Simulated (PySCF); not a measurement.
FLi, quintet, geometry from GFN2-xTB of the parent state (such geometries of metal compounds can be far from the true shape) (a higher spin typed on purpose: for a closed-shell molecule this is an excited state).

The PySCF input:
```python
from pyscf import gto, scf, dft

mol = gto.M(
    atom='''
Li   -0.00000000   -0.00000000   -1.14043347
F     0.00000000    0.00000000    0.38014449
''',
    basis='6-31g',
    spin=4,
    verbose=4,
)

mf = dft.UKS(mol)
mf.xc = 'm062x'
mf.kernel()
mf.analyze()
```

Task: What is the computed total energy (M062X/6-31G in PySCF)?

Result: -106.556998 Ha

Task: Estimate the number of basis functions that M062X/6-31G returns for this input.

Result: 18

Task: What is the computed <S^2> (M062X/6-31G)?

Result: 6.002

These values belong to the state on which the SCF converged, which isn't shown to be the lowest.
